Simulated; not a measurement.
The input, for the program:

```yaml
crystal:
  periodic: [false, false, false]
  atoms:
    - {symbol: Al, position_ang: [0.000000, 0.000000, 2.238600]}
    - {symbol: Al, position_ang: [0.000000, 0.000000, -0.316100]}
    - {symbol: O, position_ang: [0.000000, 0.000000, -1.922500]}
basis:
  gaussian: {orbitals: cc-pVDZ, fitting: {mean_field: def2-universal-jkfit}}
total_charge: 1
magnetization: {spin_polarized: true, initial_magnetization: 1}
hamiltonian: {xc: hf}
output: {orbitals: {seedname: orbitals}}
```

```sh
$ dft run in.yaml --threads 1 --pin off --events-out ev --progress --plain --max-ram 2393MiB
```

The program prints:

```
333 factors; integrals over basis functions are off by at most 9.0e-2 eV
mean field evaluation 1: about -15174.0444 eV, gradient 6.2e1 eV
mean field evaluation 2: about -14943.1579 eV, gradient 1.1e2 eV
mean field evaluation 4: about -15192.0656 eV, gradient 1.2e1 eV
mean field evaluation 8: about -15193.7222 eV, gradient 4.6e-1 eV
mean field evaluation 16: about -15194.3155 eV, gradient 1.7e-2 eV
mean field evaluation 32: about -15174.0444 eV, gradient 6.2e1 eV
mean field evaluation 64: about -15194.9193 eV, gradient 8.3e-2 eV
mean field evaluation 96: about -15194.7361 eV, gradient 6.8e-1 eV
mean field evaluation 128: about -15194.8247 eV, gradient 5.7e-1 eV
mean field evaluation 160: about -15191.2931 eV, gradient 5.6e0 eV
mean field evaluation 192: about -15194.1932 eV, gradient 3.1e-4 eV
mean field evaluation 224: about -15190.2559 eV, gradient 5.8e0 eV
mean field evaluation 256: about -15191.0626 eV, gradient 4.9e0 eV
mean field evaluation 288: about -15193.8855 eV, gradient 2.7e0 eV
mean field -15194.94263493 eV, -558.4038423317 hartree, gradient 3.9e-6 eV, S^2 1.157798; 10 other end points of the search recorded, 0 dependent functions left out
reference -15194.94263493 eV, -558.4038423317 hartree; 17, 16 occupied and 33, 34 virtual orbitals, 333 factors
Total energy: -15194.94263493 eV, -558.4038423317 hartree
```

Ran on 1 thread of Arm Neoverse V1, shared host: 3.5 s wall, 0.22 GiB peak host memory.
